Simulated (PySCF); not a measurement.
# C2H3···CH4···C2H3: magnetic exchange

What do calculations give for the magnetic exchange of C2H3···CH4···C2H3?

Programs: PySCF 2.14.0, with routines of our own; each step states its level. All values are computed. Atoms count from 0.

## (1) The system as given

15 atoms, charge 0, high-spin multiplicity 3; geometry from: GFN2-xTB fragments, placed rigidly.

The system (radical pair across a spacer): C2H3···CH4···C2H3. The radical centres are 5.06 Å apart, face to face; the spin sites are atoms 0, 1, 2, 3, 4 (1 unpaired) and atoms 5, 6, 7, 8, 9 (1 unpaired).

## (2) Magnetic exchange: CASSCF and SC-NEVPT2/def2-SVP (2,2)

What the job is given:

```
{"job": {"kind": "cas", "basis": "def2-SVP", "active": "magnetic", "zfs": true}, "charge": 0, "high_spin_multiplicity": 3, "spin_sites": [[[0, 1, 2, 3, 4], 1], [[5, 6, 7, 8, 9], 1]]}
C     -0.521700    -0.000000    -2.529300
C      0.719300    -0.343900    -2.529200
H     -1.484800    -0.454600    -2.529300
H      1.072700    -1.379600    -2.529300
H      1.518800     0.384800    -2.529300
C     -0.521700    -0.000000     2.529300
C      0.719300     0.343900     2.529200
H     -1.484800     0.454600     2.529300
H      1.072700     1.379600     2.529300
H      1.518800    -0.384800     2.529300
C     -0.521700     0.000000     0.000000
H     -0.680700     0.949700     0.493800
H     -0.941800     0.036900    -0.996600
H     -1.004300    -0.786100     0.565900
H      0.539900    -0.200500    -0.063200
```

With the program's defaults for keys left out, this is: CASSCF and SC-NEVPT2/def2-SVP spin states, gas phase.

The run is started by

```console
> OMP_NUM_THREADS=1 python exch_run.py task.json out
```

The driver reads the jobs from task.json and runs them one after another.

The log of the run:

```text
start orbitals: natural orbitals of the high-spin HF determinant (converged)
active space: 2 electrons in 2 orbitals, 19 closed; orbitals optimised for multiplicities 3 1
macro   0  E = -194.7245767884  dE =  0.000e+00  |g| = 8.059e-02
macro   1  E = -194.7255095072  dE = -9.327e-04  |g| = 2.682e-02
macro   2  E = -194.7256447563  dE = -1.352e-04  |g| = 8.347e-03
macro   3  E = -194.7256588873  dE = -1.413e-05  |g| = 3.988e-03
macro   4  E = -194.7256650156  dE = -6.128e-06  |g| = 1.763e-03
macro   5  E = -194.7256660834  dE = -1.068e-06  |g| = 1.179e-03
macro   6  E = -194.7256667678  dE = -6.844e-07  |g| = 7.547e-04
macro   7  E = -194.7256669491  dE = -1.812e-07  |g| = 4.439e-04
macro   8  E = -194.7256670118  dE = -6.273e-08  |g| = 1.875e-04
CASSCF converged, mean energy = -194.7256670118
2S+1 = 3  root 0  E(CAS) = -194.72559504  E(NEVPT2) = -195.40176908  occupations 1.000 1.000
2S+1 = 1  root 0  E(CAS) = -194.72573899  E(NEVPT2) = -195.40196983  occupations 1.039 0.961
2S+1 = 1  root 1  E(CAS) = -194.26831902  E(NEVPT2) = -195.28302227  occupations 2.000 0.000
2S+1 = 1  root 2  E(CAS) = -194.25588431  E(NEVPT2) = -195.28497066  occupations 2.000 0.000
D(spin-spin) = -0.0197 cm-1, E/D = 0.009
D(spin-orbit) = 0.0000 cm-1, D(total) = -0.0197 cm-1, E/D = 0.009
```

It took 9 s on 1 thread of Arm Neoverse N1, shared host; peak memory 0.29 GiB.

In short:

| quantity | value |
| --- | --- |
| J (CASSCF) | -16 cm⁻¹ |
| J (NEVPT2) | -22 cm⁻¹ |
| low less high spin (NEVPT2) | -0.1 kcal/mol |
| diradical index y0 | 0.96 |
| zero-field D | -0.020 cm⁻¹ |

Mulliken spin populations of the high-spin state:

C0 0.93; C1 0.00; H2 0.02; H3 0.03; H4 0.01; C5 0.93; C6 0.00; H7 0.02; H8 0.03; H9 0.01; C10 0.01; H11 0.00; H12 0.00; H13 0.00; H14 0.00

## (3) Magnetic exchange: HF/def2-SVP

The job, as its differences from that of step 2:

```diff
@@ -1,2 +1,2 @@
-{"job": {"kind": "cas", "basis": "def2-SVP", "active": "magnetic", "zfs": true}, "charge": 0, "high_spin_multiplicity": 3, "spin_sites": [[[0, 1, 2, 3, 4], 1], [[5, 6, 7, 8, 9], 1]]}
+{"job": {"kind": "bs", "xc": "HF", "basis": "def2-SVP", "rks": true}, "charge": 0, "high_spin_multiplicity": 3, "spin_sites": [[[0, 1, 2, 3, 4], 1], [[5, 6, 7, 8, 9], 1]]}
 C     -0.521700    -0.000000    -2.529300
```

With the program's defaults for keys left out, this is: HF/def2-SVP high-spin, broken-symmetry and restricted single points, gas phase.

The log of the run:

```text
high-spin state, multiplicity 3
final grid: 109760 points
cycle   1  E = -194.6356078543  dE =  5.678e-01  |g| = 3.018e-01  |ddm| = 2.525e+00
cycle   2  E = -194.7176402893  dE = -8.203e-02  |g| = 9.977e-02  |ddm| = 4.719e-01
cycle   3  E = -194.7305274962  dE = -1.289e-02  |g| = 4.177e-02  |ddm| = 1.927e-01
cycle   4  E = -194.7329918049  dE = -2.464e-03  |g| = 2.433e-02  |ddm| = 7.649e-02
cycle   5  E = -194.7345174724  dE = -1.526e-03  |g| = 1.867e-02  |ddm| = 5.062e-02
cycle   6  E = -194.7359087144  dE = -1.391e-03  |g| = 1.716e-02  |ddm| = 5.067e-02
cycle   7  E = -194.7376986718  dE = -1.790e-03  |g| = 1.566e-02  |ddm| = 6.979e-02
cycle   8  E = -194.7417152527  dE = -4.017e-03  |g| = 8.641e-03  |ddm| = 2.131e-01
cycle   9  E = -194.7424347459  dE = -7.195e-04  |g| = 2.643e-03  |ddm| = 1.080e-01
cycle  10  E = -194.7424204973  dE =  1.425e-05  |g| = 2.095e-03  |ddm| = 1.532e-02
cycle  11  E = -194.7424478623  dE = -2.737e-05  |g| = 1.074e-03  |ddm| = 3.129e-02
cycle  12  E = -194.7424505106  dE = -2.648e-06  |g| = 7.724e-04  |ddm| = 1.619e-02
cycle  13  E = -194.7424545837  dE = -4.073e-06  |g| = 3.461e-04  |ddm| = 9.634e-03
cycle  14  E = -194.7424551171  dE = -5.333e-07  |g| = 2.511e-04  |ddm| = 3.026e-03
cycle  15  E = -194.7424555435  dE = -4.265e-07  |g| = 1.347e-04  |ddm| = 1.867e-03
cycle  16  E = -194.7424556787  dE = -1.352e-07  |g| = 4.373e-05  |ddm| = 1.250e-03
cycle  17  E = -194.7424556868  dE = -8.052e-09  |g| = 1.644e-05  |ddm| = 2.843e-04
converged SCF energy = -194.7424556868

broken-symmetry state, M_S = 0, start: spins of the second site flipped
final grid: 109760 points
cycle   1  E = -194.7310685935  dE = -6.564e-03  |g| = 3.298e-02  |ddm| = 1.281e-01
cycle   2  E = -194.7326847655  dE = -1.616e-03  |g| = 2.237e-02  |ddm| = 5.500e-02
cycle   3  E = -194.7342623127  dE = -1.578e-03  |g| = 1.921e-02  |ddm| = 5.553e-02
cycle   4  E = -194.7359795446  dE = -1.717e-03  |g| = 1.774e-02  |ddm| = 6.120e-02
cycle   5  E = -194.7393893460  dE = -3.410e-03  |g| = 1.452e-02  |ddm| = 1.354e-01
cycle   6  E = -194.7429374196  dE = -3.548e-03  |g| = 5.519e-03  |ddm| = 2.970e-01
cycle   7  E = -194.7424565720  dE =  4.808e-04  |g| = 7.300e-03  |ddm| = 1.211e-01
cycle   8  E = -194.7429818860  dE = -5.253e-04  |g| = 2.028e-03  |ddm| = 7.738e-02
cycle   9  E = -194.7430151896  dE = -3.330e-05  |g| = 6.240e-04  |ddm| = 2.395e-02
cycle  10  E = -194.7430153413  dE = -1.516e-07  |g| = 5.547e-04  |ddm| = 5.320e-03
cycle  11  E = -194.7430173224  dE = -1.981e-06  |g| = 2.812e-04  |ddm| = 5.227e-03
cycle  12  E = -194.7430177706  dE = -4.482e-07  |g| = 1.686e-04  |ddm| = 1.606e-03
cycle  13  E = -194.7430179358  dE = -1.652e-07  |g| = 8.757e-05  |ddm| = 1.390e-03
cycle  14  E = -194.7430179832  dE = -4.740e-08  |g| = 2.952e-05  |ddm| = 7.026e-04
cycle  15  E = -194.7430179866  dE = -3.470e-09  |g| = 1.024e-05  |ddm| = 1.904e-04
converged SCF energy = -194.7430179866

<S^2> high spin = 2.4394, broken symmetry = 1.4531
E(HS) - E(BS) = 123.41 cm-1
J_noodleman = -123.41 cm-1
J_unprojected = -61.71 cm-1
J_yamaguchi = -125.12 cm-1

restricted closed-shell singlet
final grid: 109760 points
cycle   1  E = -193.9720122990  dE =  4.170e-01  |g| = 1.236e+00  |ddm| = 2.092e+00
cycle   2  E = -190.7313211117  dE =  3.241e+00  |g| = 2.581e+00  |ddm| = 3.907e+00
cycle   3  E = -194.3446781273  dE = -3.613e+00  |g| = 5.735e-01  |ddm| = 3.605e+00
cycle   4  E = -194.4952167210  dE = -1.505e-01  |g| = 1.781e-01  |ddm| = 8.538e-01
cycle   5  E = -194.4800951145  dE =  1.512e-02  |g| = 4.208e-01  |ddm| = 9.792e-01
cycle   6  E = -194.4962188649  dE = -1.612e-02  |g| = 3.519e-01  |ddm| = 1.853e-01
cycle   7  E = -194.5300506966  dE = -3.383e-02  |g| = 1.376e-01  |ddm| = 2.933e-01
cycle   8  E = -194.5365827138  dE = -6.532e-03  |g| = 1.291e-02  |ddm| = 1.826e-01
cycle   9  E = -194.5368283296  dE = -2.456e-04  |g| = 1.493e-02  |ddm| = 5.047e-02
cycle  10  E = -194.5371182146  dE = -2.899e-04  |g| = 1.054e-02  |ddm| = 5.338e-02
cycle  11  E = -194.5373186826  dE = -2.005e-04  |g| = 2.320e-03  |ddm| = 6.530e-02
cycle  12  E = -194.5373380290  dE = -1.935e-05  |g| = 1.188e-03  |ddm| = 1.806e-02
cycle  13  E = -194.5373425589  dE = -4.530e-06  |g| = 8.860e-04  |ddm| = 9.574e-03
cycle  14  E = -194.5373434753  dE = -9.165e-07  |g| = 3.549e-04  |ddm| = 3.504e-03
cycle  15  E = -194.5373436748  dE = -1.995e-07  |g| = 1.178e-04  |ddm| = 1.773e-03
cycle  16  E = -194.5373437080  dE = -3.318e-08  |g| = 7.081e-05  |ddm| = 5.425e-04
cycle  17  E = -194.5373437220  dE = -1.402e-08  |g| = 4.312e-05  |ddm| = 3.763e-04
cycle  18  E = -194.5373437277  dE = -5.648e-09  |g| = 1.744e-05  |ddm| = 3.287e-04
converged SCF energy = -194.5373437277
```

Wall time 6.3 s (1 thread of Arm Neoverse N1, shared host); peak memory 0.29 GiB.

The high-spin determinant is itself spin-contaminated (⟨S²⟩ 2.44 against 2.00), which the projection doesn't allow for.

Key values:

| quantity | value |
| --- | --- |
| J (Yamaguchi) | -125 cm⁻¹ |
| low less high spin, projected | -0.9 kcal/mol |
| closed shell less high spin (no spin gap: the broken-symmetry state lies far lower) | 128.7 kcal/mol |

## (4) Magnetic exchange: CAM-B3LYP/def2-SVP

The job, as its differences from that of step 3:

```diff
@@ -1,2 +1,2 @@
-{"job": {"kind": "bs", "xc": "HF", "basis": "def2-SVP", "rks": true}, "charge": 0, "high_spin_multiplicity": 3, "spin_sites": [[[0, 1, 2, 3, 4], 1], [[5, 6, 7, 8, 9], 1]]}
+{"job": {"kind": "bs", "xc": "CAM-B3LYP", "grid": 1, "basis": "def2-SVP", "rks": true}, "charge": 0, "high_spin_multiplicity": 3, "spin_sites": [[[0, 1, 2, 3, 4], 1], [[5, 6, 7, 8, 9], 1]]}
 C     -0.521700    -0.000000    -2.529300
```

With the program's defaults for keys left out, this is: CAM-B3LYP/def2-SVP high-spin, broken-symmetry and restricted single points, gas phase.

The log of the run:

```text
high-spin state, multiplicity 3
final grid: 50624 points
cycle   1  E = -195.9574173005  dE = -2.672e-02  |g| = 6.351e-02  |ddm| = 3.760e-01
cycle   2  E = -195.9625938068  dE = -5.177e-03  |g| = 4.369e-02  |ddm| = 1.437e-01
cycle   3  E = -195.9647351521  dE = -2.141e-03  |g| = 2.156e-02  |ddm| = 5.778e-02
cycle   4  E = -195.9673423100  dE = -2.607e-03  |g| = 1.043e-02  |ddm| = 1.142e-01
cycle   5  E = -195.9678761020  dE = -5.338e-04  |g| = 5.581e-03  |ddm| = 5.172e-02
cycle   6  E = -195.9680129149  dE = -1.368e-04  |g| = 1.405e-03  |ddm| = 3.465e-02
cycle   7  E = -195.9680184768  dE = -5.562e-06  |g| = 9.228e-04  |ddm| = 6.424e-03
cycle   8  E = -195.9680194096  dE = -9.328e-07  |g| = 3.334e-04  |ddm| = 1.849e-03
cycle   9  E = -195.9680196768  dE = -2.672e-07  |g| = 1.398e-04  |ddm| = 9.560e-04
cycle  10  E = -195.9680197711  dE = -9.433e-08  |g| = 9.018e-05  |ddm| = 5.545e-04
cycle  11  E = -195.9680198108  dE = -3.965e-08  |g| = 6.455e-05  |ddm| = 4.044e-04
cycle  12  E = -195.9680198249  dE = -1.409e-08  |g| = 2.756e-05  |ddm| = 2.659e-04
cycle  13  E = -195.9680198280  dE = -3.097e-09  |g| = 1.345e-05  |ddm| = 1.454e-04
converged SCF energy = -195.9680198280

broken-symmetry state, M_S = 0, start: spins of the second site flipped
final grid: 50624 points
cycle   1  E = -195.9673947022  dE = -2.600e-03  |g| = 1.462e-02  |ddm| = 8.651e-02
cycle   2  E = -195.9678081856  dE = -4.135e-04  |g| = 8.075e-03  |ddm| = 3.152e-02
cycle   3  E = -195.9680675820  dE = -2.594e-04  |g| = 4.758e-03  |ddm| = 2.890e-02
cycle   4  E = -195.9681747368  dE = -1.072e-04  |g| = 3.495e-03  |ddm| = 1.972e-02
cycle   5  E = -195.9682277512  dE = -5.301e-05  |g| = 1.424e-03  |ddm| = 1.834e-02
cycle   6  E = -195.9682344134  dE = -6.662e-06  |g| = 6.556e-04  |ddm| = 5.895e-03
cycle   7  E = -195.9682360718  dE = -1.658e-06  |g| = 1.384e-04  |ddm| = 4.003e-03
cycle   8  E = -195.9682361348  dE = -6.293e-08  |g| = 7.015e-05  |ddm| = 5.211e-04
cycle   9  E = -195.9682361556  dE = -2.084e-08  |g| = 4.239e-05  |ddm| = 2.677e-04
cycle  10  E = -195.9682361626  dE = -7.008e-09  |g| = 2.754e-05  |ddm| = 1.402e-04
converged SCF energy = -195.9682361626

<S^2> high spin = 2.0248, broken symmetry = 1.0250
E(HS) - E(BS) = 47.48 cm-1
J_noodleman = -47.48 cm-1
J_unprojected = -23.74 cm-1
J_yamaguchi = -47.49 cm-1

restricted closed-shell singlet
final grid: 50624 points
cycle   1  E = -195.2565580273  dE =  5.388e-01  |g| = 1.223e+00  |ddm| = 1.875e+00
cycle   2  E = -190.9372555209  dE =  4.319e+00  |g| = 2.999e+00  |ddm| = 4.026e+00
cycle   3  E = -195.6647147595  dE = -4.727e+00  |g| = 8.367e-01  |ddm| = 3.262e+00
cycle   4  E = -195.8627184245  dE = -1.980e-01  |g| = 1.770e-01  |ddm| = 8.351e-01
cycle   5  E = -195.8702944029  dE = -7.576e-03  |g| = 8.031e-02  |ddm| = 1.958e-01
cycle   6  E = -195.8712236636  dE = -9.293e-04  |g| = 6.753e-02  |ddm| = 1.845e-01
cycle   7  E = -195.8728372056  dE = -1.614e-03  |g| = 1.776e-02  |ddm| = 6.747e-02
cycle   8  E = -195.8729830526  dE = -1.458e-04  |g| = 8.666e-03  |ddm| = 2.169e-02
cycle   9  E = -195.8730880095  dE = -1.050e-04  |g| = 2.419e-03  |ddm| = 3.659e-02
cycle  10  E = -195.8731095759  dE = -2.157e-05  |g| = 1.193e-03  |ddm| = 1.842e-02
cycle  11  E = -195.8731137623  dE = -4.186e-06  |g| = 1.063e-03  |ddm| = 1.024e-02
cycle  12  E = -195.8731143713  dE = -6.090e-07  |g| = 3.158e-04  |ddm| = 3.077e-03
cycle  13  E = -195.8731144047  dE = -3.341e-08  |g| = 1.001e-04  |ddm| = 3.697e-04
cycle  14  E = -195.8731144086  dE = -3.906e-09  |g| = 2.732e-05  |ddm| = 1.638e-04
converged SCF energy = -195.8731144086
```

It took 31 s on 1 thread of Arm Neoverse N1, shared host; peak memory 0.51 GiB.

Key values:

| quantity | value |
| --- | --- |
| J (Yamaguchi) | -47 cm⁻¹ |
| low less high spin, projected | -0.3 kcal/mol |
| closed shell less high spin (no spin gap: the broken-symmetry state lies far lower) | 59.6 kcal/mol |

## (5) Magnetic exchange: CASSCF and SC-NEVPT2/def2-SVP (6,6)

The job, as its differences from that of step 4:

```diff
@@ -1,2 +1,2 @@
-{"job": {"kind": "bs", "xc": "CAM-B3LYP", "grid": 1, "basis": "def2-SVP", "rks": true}, "charge": 0, "high_spin_multiplicity": 3, "spin_sites": [[[0, 1, 2, 3, 4], 1], [[5, 6, 7, 8, 9], 1]]}
+{"job": {"kind": "cas", "basis": "def2-SVP", "active": "natural", "max": 6, "thr": 0.008, "zfs": false}, "charge": 0, "high_spin_multiplicity": 3, "spin_sites": [[[0, 1, 2, 3, 4], 1], [[5, 6, 7, 8, 9], 1]]}
 C     -0.521700    -0.000000    -2.529300
```

Level: CASSCF and SC-NEVPT2/def2-SVP spin states, gas phase.

The log of the run:

```text
start orbitals: natural orbitals of the high-spin HF determinant (converged)
active space: 6 electrons in 6 orbitals, 17 closed; orbitals optimised for multiplicities 3 1
macro   0  E = -194.7825312870  dE =  0.000e+00  |g| = 6.854e-02
macro   1  E = -194.7852359122  dE = -2.705e-03  |g| = 2.729e-02
macro   2  E = -194.7856400893  dE = -4.042e-04  |g| = 7.800e-03
macro   3  E = -194.7856532438  dE = -1.315e-05  |g| = 2.618e-03
macro   4  E = -194.7856565322  dE = -3.288e-06  |g| = 9.948e-04
macro   5  E = -194.7856575322  dE = -1.000e-06  |g| = 1.068e-03
macro   6  E = -194.7856584512  dE = -9.189e-07  |g| = 7.120e-04
macro   7  E = -194.7856586462  dE = -1.950e-07  |g| = 3.203e-04
macro   8  E = -194.7856586938  dE = -4.765e-08  |g| = 1.372e-04
CASSCF converged, mean energy = -194.7856586938
2S+1 = 3  root 0  E(CAS) = -194.78554819  E(NEVPT2) = -195.40999645  occupations 1.908 1.904 1.000 1.000 0.095 0.093
2S+1 = 1  root 0  E(CAS) = -194.78576920  E(NEVPT2) = -195.41025621  occupations 1.908 1.904 1.041 0.959 0.095 0.092
```

It took 3.8 s on 1 thread of Arm Neoverse N1, shared host; peak memory 0.47 GiB.

Key values:

| quantity | value |
| --- | --- |
| J (CASSCF) | -24 cm⁻¹ |
| J (NEVPT2) | -29 cm⁻¹ |
| low less high spin (NEVPT2) | -0.2 kcal/mol |
| diradical index y0 | 0.96 |

## (6) Magnetic exchange: CASSCF and SC-NEVPT2/def2-SVP (2,2) in dimethylsulfoxide

The job, as its differences from that of step 5:

```diff
@@ -1,2 +1,2 @@
-{"job": {"kind": "cas", "basis": "def2-SVP", "active": "natural", "max": 6, "thr": 0.008, "zfs": false}, "charge": 0, "high_spin_multiplicity": 3, "spin_sites": [[[0, 1, 2, 3, 4], 1], [[5, 6, 7, 8, 9], 1]]}
+{"job": {"kind": "cas", "basis": "def2-SVP", "active": "magnetic", "zfs": true, "solvent": "dimethylsulfoxide"}, "charge": 0, "high_spin_multiplicity": 3, "spin_sites": [[[0, 1, 2, 3, 4], 1], [[5, 6, 7, 8, 9], 1]]}
 C     -0.521700    -0.000000    -2.529300
```

Level: CASSCF and SC-NEVPT2/def2-SVP spin states, IEF-PCM dimethylsulfoxide.

The log of the run:

```text
start orbitals: natural orbitals of the high-spin HF determinant (converged)
active space: 2 electrons in 2 orbitals, 19 closed; orbitals optimised for multiplicities 3 1
macro   0  E = -194.7296860815  dE =  0.000e+00  |g| = 7.738e-02
macro   1  E = -194.7305648632  dE = -8.788e-04  |g| = 2.598e-02
macro   2  E = -194.7306976938  dE = -1.328e-04  |g| = 8.300e-03
macro   3  E = -194.7307125396  dE = -1.485e-05  |g| = 4.081e-03
macro   4  E = -194.7307192185  dE = -6.679e-06  |g| = 1.835e-03
macro   5  E = -194.7307203623  dE = -1.144e-06  |g| = 1.211e-03
macro   6  E = -194.7307210856  dE = -7.233e-07  |g| = 7.590e-04
macro   7  E = -194.7307212733  dE = -1.877e-07  |g| = 4.514e-04
macro   8  E = -194.7307213374  dE = -6.408e-08  |g| = 1.887e-04
CASSCF converged, mean energy = -194.7307213374
2S+1 = 3  root 0  E(CAS) = -194.73064916  E(NEVPT2) = -195.40617545  occupations 1.000 1.000
2S+1 = 1  root 0  E(CAS) = -194.73079351  E(NEVPT2) = -195.40637653  occupations 1.039 0.961
2S+1 = 1  root 1  E(CAS) = -194.27522689  E(NEVPT2) = -195.26835810  occupations 2.000 0.000
2S+1 = 1  root 2  E(CAS) = -194.26372512  E(NEVPT2) = -195.27178827  occupations 2.000 0.000
D(spin-spin) = -0.0196 cm-1, E/D = 0.009
D(spin-orbit) = 0.0000 cm-1, D(total) = -0.0196 cm-1, E/D = 0.009
```

Run time: 9.7 s. Hardware: 1 thread of Arm Neoverse N1, shared host; peak memory 0.48 GiB.

The solvent's field is frozen at that of the high-spin determinant; only differences between these total energies have meaning.

From this job:

| quantity | value |
| --- | --- |
| J (CASSCF) | -16 cm⁻¹ |
| J (NEVPT2) | -22 cm⁻¹ |
| low less high spin (NEVPT2) | -0.1 kcal/mol |
| diradical index y0 | 0.96 |
| zero-field D | -0.020 cm⁻¹ |

(Part 1 of 2 ends here.)
